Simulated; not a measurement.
Input:

Input:
```yaml
crystal:
  periodic: [false, false, false]
  atoms:
    - {symbol: C, position_ang: [-0.00517534, -0.10696577, 0.84074838]}
    - {symbol: C, position_ang: [-0.01360476, -0.69854769, -0.52112947]}
    - {symbol: C, position_ang: [0.01459619, 0.56938060, -0.61931483]}
    - {symbol: H, position_ang: [0.91046776, -0.08734705, 1.42564298]}
    - {symbol: H, position_ang: [-0.92297864, -0.04704489, 1.41948447]}
    - {symbol: H, position_ang: [0.03761437, 1.55118910, -1.04695191]}
basis:
  gaussian:
    orbitals: def2-TZVPD
hamiltonian:
  xc: {name: wB97X-V}
magnetization: {spin_polarized: true, initial_magnetization: 1}
output: {forces: true}
```

Task: Which total energy does the run end on?

Result: -115.94187 Eh (wB97X-V/def2-TZVPD). The basis has 138 functions.
